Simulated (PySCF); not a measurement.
Consider `CCC(=O)O` (C3H6O2). Coordinates in Å; atoms count from 1 in this order:
```
C    -1.4063    0.1883    0.5846
C    -0.1219   -0.5643    0.3017
C     0.9847    0.3132   -0.2147
O     0.9231    1.5055   -0.3712
O     2.0950   -0.3902   -0.4922
H    -2.1774   -0.4956    0.9672
H    -1.2465    0.9806    1.3295
H    -1.7933    0.6698   -0.3248
H    -0.2711   -1.3715   -0.4350
H     0.2631   -1.0704    1.2035
H     2.7586    0.2389   -0.8123
```

Energies: ωB97X-D3(BJ)/ma-def2-TZVP (PySCF, density fitting, integration grid level 2) on PBE0-D3(BJ)/ma-def2-SVP structures. Zero-point and thermal terms (298.15 K, 1 bar) come from unscaled PBE0-D3(BJ)/ma-def2-SVP harmonic frequencies, with soft modes damped to free rotors in the entropy.

Q: What are the vertical and the adiabatic ionisation energy for forming the radical cation?

A: 10.69 eV vertical and 10.39 eV adiabatic, the latter with zero-point energy.

Q: Where does the unpaired spin of the relaxed radical cation sit?

A: O4 (carboxyl C=O oxygen) 0.85, C2 (carbon α to the carbonyl-type group) 0.12 (intrinsic atomic orbital populations).

Q: What oxidation potential follows in acetonitrile (IEF-PCM), given that Fc+/Fc comes at 4.54 V absolute with this functional and basis?

A: In the gas phase ΔG of oxidation is 10.363 eV, and solvation is -27.7 kJ/mol for the parent and -265.0 kJ/mol for the product, so the absolute potential is 7.90 V, or 3.36 V against Fc+/Fc. Fc+/Fc in acetonitrile, 4.54 V, is ωB97X-D3(BJ)/ma-def2-TZVP on PBE0-D3(BJ)/def2-SVP structures with GFN2-xTB thermal terms. Benchmark calculations put it near 5.0 V in acetonitrile and DMSO, so it is about 0.5 V low, and the value against it can read up to that much too high. The solvent is electrostatics only, on gas-phase structures; the absolute scale refers to an electron at rest in vacuum.

Q: How far is −ε(HOMO) from the vertical value by ΔSCF?

A: −ε(HOMO) = 10.68 eV, which is 0.00 eV below the ΔSCF value.

Differences come from unrounded values, so a last digit can differ from that of the printed terms.

Cost: the PySCF run behind this (11 atoms in its input) took 7.2 min (wall time) on one thread of AMD EPYC 9R14, with a peak memory of 0.81 GiB. The host was shared with other jobs.
